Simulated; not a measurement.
A nudged elastic band was laid between two geometries of C2H3FO2 (8 atoms, charge 0, multiplicity 1).

Theory: RKS B3LYP-D4/def2-SVP.

| Property | Result |
| --- | --- |
| movable images | 9 |
| climbing image | yes |
| spring | 5.0 eV/Å² |
| optimiser | quadratic models (default) |
| start path | through a guess of the saddle point |
| force threshold | 0.03 eV/Å |
| iteration limit | 60 |
| end points | relaxed |

Initial state:

```xyz
8
Properties=species:S:1:pos:R:3
O 0.584 -0.697 1.571
C 0.382 0.427 1.200
O -0.051 0.766 -0.022
C -0.274 -0.307 -0.925
F -0.651 0.251 -2.093
H 0.522 1.344 1.808
H 0.657 -0.882 -1.059
H -1.076 -0.959 -0.538
```

Final state:

```xyz
8
Properties=species:S:1:pos:R:3
O 0.480 -0.072 1.447
C 0.255 1.134 0.915
O -0.138 0.970 -0.324
C -0.271 -0.321 -0.934
F -0.682 -0.097 -2.197
H 0.766 0.077 2.359
H 0.705 -0.832 -0.936
H -1.022 -0.914 -0.387
```

(1) What changes between the two ends?

(2) What energy profile does the band end with?

(3) What is the geometry of the highest image?

(4) What are the harmonic wavenumbers there?

## Answers

(1) Bonds broken: C2–H6. Bonds formed: O1–H6.

(2) It converged. The highest image is number 6 of 0 to 10, 3.54 eV above the first end and 1.52 eV above the last; the last end lies 2.01 eV above the first. A vibrational analysis at the climbing image gives one clearly imaginary mode, 1921i cm⁻¹: a first-order saddle point. The orbitals stay closed-shell, which can raise the energy where a bond breaks towards radicals; this wasn't checked here.

```csv
image,path coordinate (Å),energy (eV),C2–H6 (Å),O1–H6 (Å)
0,0.00,0.00,1.11,2.06
1,0.20,0.05,1.11,2.03
2,0.40,0.29,1.11,1.94
3,0.60,0.89,1.11,1.80
4,0.81,1.89,1.12,1.61
5,1.01,3.01,1.16,1.42
6,1.21,3.54,1.25,1.22
7,1.43,3.01,1.41,1.04
8,1.66,2.35,1.62,0.97
9,1.89,2.06,1.80,0.97
10,2.11,2.01,1.86,0.97
```

(3) 
```xyz
8
Properties=species:S:1:pos:R:3
O 0.542 -0.346 1.530
C 0.292 0.821 1.030
O -0.127 0.896 -0.207
C -0.282 -0.325 -0.951
F -0.669 0.043 -2.186
H 0.708 0.664 2.198
H 0.682 -0.858 -0.993
H -1.054 -0.951 -0.477
```

(4) 1921i, 19, 231, 341, 448, 485, 779, 941, 1136, 1186, 1259, 1279, 1434, 1483, 1513, 2608, 3054, 3127 cm⁻¹.

The run took 110 s on 2 threads of Intel(R) Xeon(R) Platinum 8488C (Sapphire Rapids) (shared host), peak memory 0.2 GiB.
